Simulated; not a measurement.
`CC=C=C=CC`. Charge 0, multiplicity 1.

```xyz
14

C     1.033   -0.927   -2.716
C     0.264   -1.240   -1.476
C     0.080   -0.405   -0.479
C    -0.088    0.408    0.475
C    -0.268    1.242    1.474
C    -1.031    0.926    2.717
H     1.422    0.090   -2.696
H     1.873   -1.619   -2.836
H     0.401   -1.042   -3.603
H    -0.170   -2.236   -1.400
H     0.168    2.237    1.399
H    -0.392    1.030    3.600
H    -1.428   -0.088    2.693
H    -1.865    1.624    2.847
```

Task: What are the harmonic wavenumbers in cm⁻¹ at PBE0-D4/def2-TZVP (finite differences of forces, unscaled)? (Estimate.)

Result: the program gave: 105, 113, 160, 161, 200, 329, 532, 533, 541, 715, 769, 860, 946, 1045, 1047, 1068, 1117, 1132, 1286, 1381, 1395, 1397, 1470, 1470, 1472, 1487, 1737, 2216, 3037, 3037, 3090, 3090, 3134, 3135, 3153, 3154.

Task: Is this a minimum?

Result: Yes, all 36 modes are real.

Task: Give the ideal-gas thermochemistry at 298.15 K and 1 bar (rigid rotor, harmonic oscillator; point group C2h, symmetry number 2).

Result: Zero-point energy 308.1 kJ/mol; H(298) − E = 330.4 kJ/mol; entropy 345.0 J/(mol·K), of which translation 163.5, rotation 105.9, vibration 75.6; G(298) − E = 227.6 kJ/mol.

Task: And at 400, 500, 600, 800 and 1000 K?

Result: 
```json
{"T (K)": "400", "H − E (kJ/mol)": "343.5", "S (J/mol/K)": "382.5", "G − E (kJ/mol)": "190.5"}
{"T (K)": "500", "H − E (kJ/mol)": "358.9", "S (J/mol/K)": "416.8", "G − E (kJ/mol)": "150.5"}
{"T (K)": "600", "H − E (kJ/mol)": "376.5", "S (J/mol/K)": "448.8", "G − E (kJ/mol)": "107.2"}
{"T (K)": "800", "H − E (kJ/mol)": "417.0", "S (J/mol/K)": "506.9", "G − E (kJ/mol)": "11.5"}
{"T (K)": "1000", "H − E (kJ/mol)": "463.2", "S (J/mol/K)": "558.3", "G − E (kJ/mol)": "-95.1"}
```

Wall times of runs on this molecule (14 atoms): PBE0-D4/def2-TZVP relaxation, 27 s; PBE0-D4/def2-TZVP vibrational analysis, 4.1 min. They ran on 4 threads of Arm Neoverse V1. The hosts were shared, so the times are rough. The program was a development build.
